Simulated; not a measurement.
System: CH2, singlet (an excited state: the ground state is a triplet): symmetric bend, bond length relaxed. Scanned: H-C-H angle. Other coordinates (C-H bond length) were minimised at PBE0/def2-TZVP.

The free coordinates were minimised at PBE0/def2-TZVP in PySCF; the energy column is full CI/def2-SVP, frozen core run with the unnamed code, in eV.

```tsv
a / °	C-H bond length / Å	E
172.25	1.068	1.243
162.76	1.071	1.176
157.17	1.074	1.099
148.27	1.079	0.918
140.53	1.084	0.718
132.68	1.090	0.504
122.72	1.097	0.257
116.07	1.102	0.129
108.95	1.107	0.037
100.83	1.113	0.000
91.71	1.121	0.057
84.07	1.129	0.193
75.40	1.139	0.453
68.73	1.150	0.735
60	1.167	1.219
```

The scan ran from 180.0 to 60.0; beyond the range shown the relaxed coordinates jump or full CI changes its symmetry label.
